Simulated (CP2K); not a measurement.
# C2H3NO (SMILES NC#CO), step by step

We compute a geometry optimisation (GFN1-xTB), then vibrational wavenumbers of C2H3NO. 

The calculation is run with CP2K 2026.2.

2 further runs of the same task are left out: 2 set aside as unsound or not needed.

### 1 The structure to begin with

C2H3NO: 7 atoms, total charge 0, spin state singlet. As SMILES, `NC#CO`. Geometry: relaxed at GFN2-xTB. The run starts from this shape.

Bond lengths: N1–C2 1.351 Å, C2–C3 1.200 Å, C3–O4 1.316 Å, N1–H5 1.013 Å, N1–H6 1.013 Å, O4–H7 0.966 Å. Angles: N1–C2–C3 177.3°, C2–C3–O4 175.0°, C2–N1–H5 113.5°, C2–N1–H6 113.3°, C3–O4–H7 110.9°, H5–N1–H6 111.7°.

### 2 A structure relaxation at GFN1-xTB (run 1)

run.inp

```
&FORCE_EVAL
  METHOD QUICKSTEP
  &DFT
    CHARGE 0
    MULTIPLICITY 1
    # Quickstep
    &QS
      METHOD XTB
      EPS_DEFAULT 1.0E-10
      &XTB
        GFN_TYPE 1
        CHECK_ATOMIC_CHARGES F
      &END XTB
    &END QS
    # isolated system
    &POISSON
      PERIODIC NONE
      POISSON_SOLVER ANALYTIC
    &END POISSON
    &SCF
      SCF_GUESS ATOMIC
      EPS_SCF 1.0E-07
      MAX_SCF 100
      ADDED_MOS 4
      &DIAGONALIZATION
        ALGORITHM STANDARD
      &END DIAGONALIZATION
      &MIXING
        METHOD BROYDEN_MIXING
        ALPHA 0.4
        NBUFFER 8
      &END MIXING
    &END SCF
    # extra output
    &PRINT
      &MOMENTS
        PERIODIC F
        REFERENCE COM
        MAX_MOMENT 1
      &END MOMENTS
      &MULLIKEN OFF
      &END MULLIKEN
      &HIRSHFELD OFF
      &END HIRSHFELD
    &END PRINT
  &END DFT
  &SUBSYS
    # box in angstrom
    &CELL
      ABC [angstrom] 14.9 16 13.6
      PERIODIC NONE
    &END CELL
    &COORD
      N     -0.559300     1.481080    -0.134690
      C     -0.096690     0.219580     0.002470
      C      0.273170    -0.918880     0.090290
      O      0.784980    -2.126360     0.198540
      H     -1.175510     1.600440    -0.929650
      H     -0.966930     1.853680     0.714400
      H      1.740270    -2.109540     0.058620
    &END COORD
    &TOPOLOGY
      &CENTER_COORDINATES
      &END CENTER_COORDINATES
    &END TOPOLOGY
  &END SUBSYS
&END FORCE_EVAL

# ionic moves
&MOTION
  &GEO_OPT
    OPTIMIZER BFGS
    MAX_ITER 100
    MAX_FORCE 1.0E-04
    RMS_FORCE 6.7E-05
  &END GEO_OPT
  &PRINT
    &TRAJECTORY
      &EACH
        GEO_OPT 1
      &END EACH
    &END TRAJECTORY
    &FORCES ON
      &EACH
        GEO_OPT 1
      &END EACH
    &END FORCES
    &RESTART OFF
    &END RESTART
    &RESTART_HISTORY OFF
    &END RESTART_HISTORY
  &END PRINT
&END MOTION

&GLOBAL
  PROJECT run
  RUN_TYPE GEO_OPT
  PRINT_LEVEL LOW
&END GLOBAL
```

Command:

```console
$ OMP_NUM_THREADS=1 cp2k.psmp -i run.inp -o run.out
```

The log of the run:

```text
CP2K| version string:                                       CP2K version 2026.2
[...]
 GLOBAL| Method name                                                        CP2K
[...]
 GLOBAL| Run type                                                        GEO_OPT
[...]
                             - Atoms:                                          7
[...]
                             - Spherical basis functions:                     22
[...]
 Number of electrons:                                                         22
[...]
     1 NoMix/Diag. 0.40E+00    0.0     0.34664331       -13.5977645349 -1.36E+01
[...]
  *** SCF run converged in    35 steps ***
[...]
 ENERGY| Total FORCE_EVAL ( QS ) energy [hartree]            -13.665545270891240
[...]
 OPT| Step number                                                              0
[...]
 OPT| Total energy [hartree]                                      -13.6655452709
[...]
 OPT| Step number                                                             12
[...]
 OPT| Total energy [hartree]                                      -13.6665962266
[...]
 OPT| Step number                                                             13
[...]
 OPT| Total energy [hartree]                                      -13.6665963107
[...]
 ***                    GEOMETRY OPTIMIZATION COMPLETED                      ***
[...]
    23 Broy./Diag. 0.40E+00    0.0     0.00000006       -13.6665963199  4.98E-09
  *** SCF run converged in    23 steps ***
[...]
 TB_DIPOLE| Moment [Debye]          0.42027117       1.08492675      -0.21568523
 TB_DIPOLE| Derivative [a.u.]       0.00000000       0.00000000       0.00000000
 ENERGY| Total FORCE_EVAL ( QS ) energy [hartree]            -13.666596319867887
[...]
```

Run time: 0.81 s. Hardware: 1 thread of Arm Neoverse V1, shared host.

Step by step:

| step | energy from the first frame kept (eV) | largest force (eV/Å) |
| --- | --- | --- |
| 1 | 0.0000 | 0.2867 |
| 2 | -0.0033 | 0.0871 |
| 3 | -0.0053 | 0.2168 |
| 4 | -0.0095 | 0.5645 |
| 5 | -0.0141 | 0.3796 |
| 6 | -0.0214 | 0.1521 |
| 7 | -0.0227 | 0.1501 |
| 8 | -0.0229 | 0.0598 |
| 9 | -0.0229 | 0.0344 |
| 10 | -0.0230 | 0.0473 |
| 11 | -0.0230 | 0.0272 |
| 12 | -0.0231 | 0.0062 |
| 13 | -0.0231 | 0.0034 |
| 14 | -0.0231 | 0.0034 |

After the run. Bond lengths: N1–C2 1.365 Å, C2–C3 1.205 Å, C3–O4 1.324 Å, N1–H5 1.012 Å, N1–H6 1.012 Å, O4–H7 0.967 Å. Angles: N1–C2–C3 163.7°, C2–C3–O4 162.2°, C2–N1–H5 112.4°, C2–N1–H6 112.5°, C3–O4–H7 111.2°, H5–N1–H6 110.9°.

### 3 Vibrational wavenumbers at GFN1-xTB (run 2)

calc.py

```python
import numpy as np
from ase import Atoms
from ase.calculators.cp2k import CP2K
from ase.vibrations import Vibrations
from ase.thermochemistry import IdealGasThermo

atoms = Atoms(['N', 'C', 'C', 'O', 'H', 'H', 'H'],
              positions=[(6.590956, 9.625673, 6.772201),
                         (6.968531, 8.321517, 6.910675),
                         (7.610520, 7.303279, 6.967101),
                         (7.944947, 6.029150, 7.104375),
                         (5.969982, 9.766305, 5.985535),
                         (6.190797, 10.004414, 7.621083),
                         (8.897597, 5.904042, 6.992385)])
atoms.set_cell([14.9, 16.1, 13.6])
atoms.center()
inp = """
&FORCE_EVAL
 METHOD Quickstep
 &DFT
  ! Quickstep
  &QS
   METHOD XTB
   EPS_DEFAULT 1.0E-10
   &XTB
    GFN_TYPE 1
    CHECK_ATOMIC_CHARGES F
   &END XTB
  &END QS
  ! isolated system
  &POISSON
   PERIODIC NONE
   POISSON_SOLVER ANALYTIC
  &END POISSON
  ! self-consistent field
  &SCF
   SCF_GUESS ATOMIC
   EPS_SCF 1.0E-08
   MAX_SCF 100
   ADDED_MOS 4
   &DIAGONALIZATION
    ALGORITHM STANDARD
   &END DIAGONALIZATION
   &MIXING
    METHOD BROYDEN_MIXING
    ALPHA 0.4
    NBUFFER 8
   &END MIXING
  &END SCF
  &PRINT
   &MOMENTS
    PERIODIC F
    REFERENCE COM
    MAX_MOMENT 1
   &END MOMENTS
   &MULLIKEN OFF
   &END MULLIKEN
   &HIRSHFELD OFF
   &END HIRSHFELD
  &END PRINT
 &END DFT
 &SUBSYS
 &END SUBSYS
&END FORCE_EVAL
"""
calculator = CP2K(command="cp2k.psmp -s", label="gas", inp=inp, basis_set=None, basis_set_file=None, potential_file=None, pseudo_potential=None, xc=None, cutoff=None, max_scf=None, charge=None, uks=False,
            force_eval_method=None, print_level="LOW", poisson_solver=None, stress_tensor=False)
atoms.calc = calculator
energy = atoms.get_potential_energy()
print(f"energy {energy:.6f} eV")
vib = Vibrations(atoms, delta=0.005)
vib.run()
vib.summary()
modes = vib.get_energies()[-15:]
thermo = IdealGasThermo(vib_energies=modes, potentialenergy=energy, atoms=atoms, geometry="nonlinear", symmetrynumber=1, spin=0, ignore_imag_modes=True)
thermo.get_gibbs_energy(temperature=200, pressure=101325.0)
```

Command:

```console
$ OMP_NUM_THREADS=1 python calc.py
```

The log of the run:

```text
energy -371.886999 eV
---------------------
  #    meV     cm^-1
---------------------
  0    0.5i      3.9i
  1    0.0i      0.2i
  2    0.0i      0.0i
  3    0.0       0.1
  4    0.3       2.1
  5    0.9       7.4
  6   17.4     140.6
  7   27.4     221.1
  8   32.1     258.9
  9   34.3     276.6
 10   39.6     319.7
 11   92.5     746.1
 12  104.0     838.7
 13  140.5    1133.2
 14  140.8    1135.4
 15  161.7    1304.5
 16  190.4    1536.1
 17  302.7    2441.2
 18  426.7    3442.0
 19  435.9    3515.8
 20  446.4    3600.6
---------------------
Zero-point energy: 1.297 eV
Enthalpy components at T = 200.00 K:
===============================
Enthalpy components at T = 200.00 K:
===============================
E_pot               -371.887 eV
E_ZPE                  1.296 eV
Cv_trans (0->T)        0.026 eV
Cv_rot (0->T)          0.026 eV
Cv_vib (0->T)          0.034 eV
-------------------------------
U                   -370.505 eV
===============================
(C_v -> C_p)           0.017 eV
-------------------------------
H                   -370.488 eV
===============================

Entropy components at T = 200.00 K and P = 101325.0 Pa:
=================================================
{"":15s}{"S":13s}     {"T*S:13s}
S_trans (1 bar)    0.0015649 eV/K        0.313 eV
S_rot              0.0009170 eV/K        0.183 eV
S_elec             0.0000000 eV/K        0.000 eV
S_vib              0.0002631 eV/K        0.053 eV
S (1 bar -> P)    -0.0000011 eV/K       -0.000 eV
-------------------------------------------------
S                  0.0027439 eV/K        0.549 eV
=================================================

Free energy components at T = 200.00 K and P = 101325.0 Pa:
=======================
    H       -370.488 eV
 -T*S         -0.549 eV
-----------------------
    G       -371.037 eV
=======================
```

gas.out:

```text
CP2K| version string:                                       CP2K version 2026.2
 CP2K| Input file name                                                   gas.inp

[... 25 lines left out ...]
 *** WARNING in qs_kind_types.F:2330 :: Information provided in the input ***
[... 109 lines left out ...]
 TB_DIPOLE| Moment [a.u.]           0.16534707       0.42684466      -0.08485782
[... 53 lines left out ...]
 TB_DIPOLE| Dipole type                                             non-periodic
[... 58 lines left out ...]
  Dispersion energy:                                           -0.00143510921052
[... 57 lines left out ...]
  Electronic energy:                                            0.04666696528647
[... 50 lines left out ...]
  Core Hamiltonian energy:                                    -13.90668979993229
[... 27 lines left out ...]
  Step     Update method      Time    Convergence         Total energy    Change
[... 57 lines left out ...]
    57 B
```

Wall time 3.3 s (1 thread of Arm Neoverse V1, shared host).

### 4 Results

| quantity | value |
| --- | --- |
| run 1, GFN1-xTB: total energy at the end | -13.66660 Eh |
| run 1, GFN1-xTB: dipole moment (from atomic charges alone) | 1.18 D |
| run 1, GFN1-xTB: dispersion energy | -3.77 kJ/mol |
| run 2, GFN1-xTB: lowest harmonic wavenumber | 141 cm⁻¹ |
| run 2, GFN1-xTB: highest harmonic wavenumber | 3601 cm⁻¹ |
| run 2, GFN1-xTB: zero-point energy | 125.0 kJ/mol |
| run 2, GFN1-xTB: ideal-gas entropy at 200 K (symmetry number 1 as used) | 63.3 cal/(mol K) |

The dipole (run 1, GFN1-xTB) comes from point charges on the atoms alone, without atomic dipoles, so it is partial. The optimisation (run 1, GFN1-xTB) took 13 steps and changed the energy by -0.029 eV. All 15 modes (run 2, GFN1-xTB) are real, so the shape is a minimum at this level.
